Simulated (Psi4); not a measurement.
**C2ClF3 (chlorotrifluoroethylene) at M06-2X/cc-pVDZ**

What is the vertical singlet–triplet gap of C2ClF3 (chlorotrifluoroethylene) at M06-2X/cc-pVDZ? 

The calculation is run with Psi4 1.11.

## 1. The structure to begin with

The species is C2ClF3 (6 atoms), meant as a singlet with charge 0. As SMILES, `FC(F)=C(F)Cl`. The coordinates come from a PBE0-D4/def2-TZVP relaxation.

Bond lengths: F1–C2 1.308 Å, C2–F3 1.307 Å, C2–C4 1.324 Å, C4–F5 1.324 Å, C4–Cl6 1.693 Å. Angles: F1–C2–F3 112.6°, F1–C2–C4 123.3°, F3–C2–C4 124.1°, C2–C4–F5 120.3°, C2–C4–Cl6 123.9°, F5–C4–Cl6 115.8°.

## 2. Energy and forces at M06-2X/cc-pVDZ

Contents of c2clf3.xyz:

```xyz
6
C2ClF3
F      0.754980    -1.638860     0.121480
C     -0.084770    -0.642210     0.238150
F     -1.171340    -0.974840     0.883330
C      0.149100     0.567290    -0.247440
F      1.278540     0.821980    -0.890380
Cl    -0.926530     1.866650    -0.105120
```

Contents of run.py:

```python
import numpy as np
from ase.calculators.psi4 import Psi4
from ase.io import read

a = read('c2clf3.xyz')
calc = Psi4(atoms=a, method='m06-2x', basis='cc-pVDZ', memory='2200MB', num_threads=1, charge=0, multiplicity=1, label='psi4-calc')
calc.psi4.set_options({'puream': True, 'e_convergence': 1e-09, 'd_convergence': 1e-08, 'scf_type': 'pk', 'dft_radial_points': 99, 'dft_spherical_points': 590})
a.calc = calc

forces = a.get_forces()
print(f'energy: {a.get_potential_energy():.6f} eV')
print('forces / eV A^-1')
print(np.round(forces, 5))
```

Command:

```bash
$ python run.py
```

psi4-calc.dat:

```text
[...]
  Running in c1 symmetry.
[...]
  Nuclear repulsion =  295.745276287558966
[...]
  Multiplicity = 1
[...]
  Nalpha       = 28
  Nbeta        = 28
[...]
    Number of basis functions: 88
[...]
   @RKS iter   1:  -835.73098939356782   -5.71434e-02   3.47300e-03 DIIS/ADIIS
[...]
   @RKS iter  12:  -835.76596703529879   -1.81899e-12   5.31349e-09 DIIS
[...]
    Orbital Energies [Eh]
    ---------------------
    Doubly Occupied:
       1A   -102.700700     2A    -25.319191     3A    -25.317159
       4A    -25.303167     5A    -10.738507     6A    -10.700039
       7A     -9.846796     8A     -7.568595     9A     -7.561046
      10A     -7.560851    11A     -1.463306    12A     -1.413453
      13A     -1.399745    14A     -1.012271    15A     -0.887041
      16A     -0.754444    17A     -0.700245    18A     -0.685440
      19A     -0.652088    20A     -0.604289    21A     -0.591755
      22A     -0.572264    23A     -0.564609    24A     -0.543268
      25A     -0.499192    26A     -0.445524    27A     -0.418284
      28A     -0.313659
[...]
  @RKS Final Energy:  -835.76596703529879
   => Energetics <=
    Nuclear Repulsion Energy =            295.7452762875589656
    One-Electron Energy =               -1743.1526370065687388
    Two-Electron Energy =                 645.2603511768363660
    DFT Exchange-Correlation Energy =     -33.6189574931252935
    Empirical Dispersion Energy =           0.0000000000000000
    VV10 Nonlocal Energy =                  0.0000000000000000
    Total Energy =                       -835.7659670352987860
[...]
 Multipole Moments:
 ------------------------------------------------------------------------------------
     Multipole            Electronic (a.u.)      Nuclear  (a.u.)        Total (a.u.)
 ------------------------------------------------------------------------------------
 L = 1.  Multiply by 2.5417464519 to convert [e a0] to [Debye]
 Dipole X            :          0.3179046           -0.4576464           -0.1397418
 Dipole Y            :         -0.9353019            0.9612407            0.0259389
 Dipole Z            :          0.1258765           -0.0638291            0.0620474
 Magnitude           :                                                    0.1550822
[...]
  -Total Gradient:
     Atom            X                  Y                   Z
    ------   -----------------  -----------------  -----------------
       1       -0.003466043517     0.003332692851     0.000716153720
       2        0.000486743899    -0.000235073211    -0.000168349071
       3        0.004464346501     0.000650697847    -0.002433994946
       4       -0.004369155578     0.004274420377     0.000890095311
       5       -0.003881794547    -0.000823509848     0.002191737627
       6        0.006728271824    -0.007183956700    -0.001181210322
[...]
```

The script printed:

```text
energy: -22742.350355 eV
forces / eV A^-1
[[ 0.17823 -0.17137 -0.03683]
 [-0.02503  0.01209  0.00866]
 [-0.22957 -0.03346  0.12516]
 [ 0.22467 -0.2198  -0.04577]
 [ 0.19961  0.04235 -0.1127 ]
 [-0.34598  0.36941  0.06074]]
```

It took 67 s on 1 thread of Intel Xeon Platinum 8259CL at 2.50GHz (Skylake/Cascade Lake), shared host; peak memory 1.3 GiB.

## 3. The triplet at the same level

Contents of c2clf3.json:

```json
{
  "schema_name": "qcschema_input",
  "schema_version": 1,
  "molecule": {
    "schema_name": "qcschema_molecule",
    "schema_version": 2,
    "symbols": ["F", "C", "F", "C", "F", "Cl"],
    "geometry": [1.42670543, -3.09699656, 0.22956393, -0.16019208, -1.21360101, 0.45003828, -2.2135118, -1.84218062, 1.66925178, 0.28175817, 1.07202273, -0.46759383, 2.41609044, 1.55331708, -1.68257435, -1.75088795, 3.52745727, -0.19864801],
    "molecular_charge": 0,
    "molecular_multiplicity": 3,
    "fix_symmetry": "c1"
  },
  "driver": "gradient",
  "model": {
    "method": "m06-2x",
    "basis": "cc-pVDZ"
  },
  "keywords": {
    "reference": "uks",
    "puream": true,
    "e_convergence": 1e-09,
    "d_convergence": 1e-08,
    "scf_type": "pk",
    "dft_radial_points": 99,
    "dft_spherical_points": 590,
    "maxiter": 100,
    "scf_properties": ["MAYER_INDICES", "LOWDIN_CHARGES", "DIPOLE"]
  }
}
```

Command:

```bash
$ psi4 --qcschema c2clf3.json -n 1 --memory 2200MB
```

stdout:

```text
[...]
  Running in c1 symmetry.
[...]
  Nuclear repulsion =  295.745276202135244
[...]
  Multiplicity = 3
[...]
  Nalpha       = 29
  Nbeta        = 27
[...]
    Number of basis functions: 88
[...]
   @UKS iter   1:  -835.55190918127118    1.21937e-01   3.15202e-03 ADIIS/DIIS
[...]
   @UKS iter  17:  -835.59193816067761   -4.32010e-12   7.76365e-09 DIIS
[...]
   @S^2 Observed:                2.008609544E+00
[...]
    Orbital Energies [Eh]
    ---------------------
    Alpha Occupied:
       1A   -102.710761     2A    -25.313878     3A    -25.309573
       4A    -25.308451     5A    -10.698685     6A    -10.689274
       7A     -9.855189     8A     -7.575908     9A     -7.571727
      10A     -7.569387    11A     -1.454964    12A     -1.422116
      13A     -1.392605    14A     -1.024598    15A     -0.906583
      16A     -0.753301    17A     -0.700788    18A     -0.685372
      19A     -0.667224    20A     -0.614339    21A     -0.611084
      22A     -0.573384    23A     -0.568700    24A     -0.534414
      25A     -0.507234    26A     -0.468826    27A     -0.423965
      28A     -0.364520    29A     -0.147332
    Alpha Virtual:
[...]
  @UKS Final Energy:  -835.59193816067761
   => Energetics <=
    Nuclear Repulsion Energy =            295.7452762021352441
    One-Electron Energy =               -1743.1137091934851924
    Two-Electron Energy =                 645.4040986360500938
    DFT Exchange-Correlation Energy =     -33.6276038053777881
    Empirical Dispersion Energy =           0.0000000000000000
    VV10 Nonlocal Energy =                  0.0000000000000000
    Total Energy =                       -835.5919381606776142
[...]
 Multipole Moments:
 ------------------------------------------------------------------------------------
     Multipole            Electronic (a.u.)      Nuclear  (a.u.)        Total (a.u.)
 ------------------------------------------------------------------------------------
 L = 1.  Multiply by 2.5417464519 to convert [e a0] to [Debye]
 Dipole X            :          0.3415108           -0.4576464           -0.1161356
 Dipole Y            :         -0.7540116            0.9612407            0.2072292
 Dipole Z            :          0.0587566           -0.0638291           -0.0050725
 Magnitude           :                                                    0.2376071
[...]
  -Total Gradient:
     Atom            X                  Y                   Z
    ------   -----------------  -----------------  -----------------
       1       -0.016034548675     0.005315157723     0.006419349454
       2        0.034348042810     0.194910233613    -0.076589808731
       3        0.016359758949    -0.005399117045    -0.006543236020
       4       -0.030433258846    -0.209128998978     0.078933977798
       5       -0.003864169189     0.008073405888    -0.000522530149
       6       -0.000419666672     0.006241630229    -0.001679274181
[...]
```

The result, in JSON:

```text
{
 "driver": "gradient",
 "model": {
  "method": "m06-2x",
  "basis": "cc-pVDZ"
 },
 "success": true,
 "return_result": [-0.016034548675235377, 0.005315157722844521, 0.006419349454076406, 0.03434804281023076, 0.19491023361288462, -0.07658980873118325, 0.016359758949264946, -0.005399117045329298, -0.006543236020225329, -0.030433258845594266, -0.20912899897768106, 0.07893397779824593, -0.003864169189270128, 0.008073405887944245, -0.0005225301491090101, -0.0004196666717058706, 0.006241630228558212, -0.0016792741805918433],
 "properties": {
  "calcinfo_nbasis": 88,
  "calcinfo_nmo": 88,
  "calcinfo_nalpha": 29,
  "calcinfo_nbeta": 27,
  "calcinfo_natom": 6,
  "nuclear_repulsion_energy": 295.74527620213524,
  "return_energy": -835.5919381606776,
  "return_gradient": [-0.016034548675235377, 0.005315157722844521, 0.006419349454076406, 0.03434804281023076, 0.19491023361288462, -0.07658980873118325, 0.016359758949264946, -0.005399117045329298, -0.006543236020225329, -0.030433258845594266, -0.20912899897768106, 0.07893397779824593, -0.003864169189270128, 0.008073405887944245, -0.0005225301491090101, -0.0004196666717058706, 0.006241630228558212, -0.0016792741805918433],
  "scf_one_electron_energy": -1743.1137091934852,
  "scf_two_electron_energy": 645.4040986360501,
  "scf_xc_energy": -33.62760380537779,
  "scf_dipole_moment": [-0.11613561675385675, 0.2072291631994969, -0.005072520511382433],
  "scf_total_energy": -835.5919381606776,
  "scf_total_gradient": [-0.016034548675235377, 0.005315157722844521, 0.006419349454076406, 0.03434804281023076, 0.19491023361288462, -0.07658980873118325, 0.016359758949264946, -0.005399117045329298, -0.006543236020225329, -0.030433258845594266, -0.20912899897768106, 0.07893397779824593, -0.003864169189270128, 0.008073405887944245, -0.0005225301491090101, -0.0004196666717058706, 0.006241630228558212, -0.0016792741805918433],
  "scf_iterations": 17
 }
}
```

It took 1.7 min on 1 thread of Intel Xeon Platinum 8259CL at 2.50GHz (Skylake/Cascade Lake), shared host; peak memory 1.3 GiB.

## 4. Results

Level: M06-2X/cc-pVDZ.

```
                                        quantity          value
                           singlet: total energy  -835.76597 Eh
                          singlet: dipole moment         0.39 D
                            singlet: HOMO energy       -8.54 eV
                            singlet: LUMO energy        1.54 eV
                          singlet: HOMO–LUMO gap       10.07 eV
               singlet: largest force on an atom     0.510 eV/Å
                           triplet: total energy  -835.59194 Eh
                          triplet: dipole moment         0.60 D
     triplet: HOMO energy (highest over α and β)       -4.01 eV
      triplet: LUMO energy (lowest over α and β)       -2.96 eV
                                   triplet: ⟨S²⟩          2.009
               triplet: largest force on an atom    11.600 eV/Å
vertical energy of the triplet above the singlet       4.736 eV
```

What this shows: At this shape the triplet lies 4.74 eV (109 kcal/mol) above the singlet. The largest force (singlet) is 0.51 eV/Å: the shape isn't a stationary point for this species at this level.
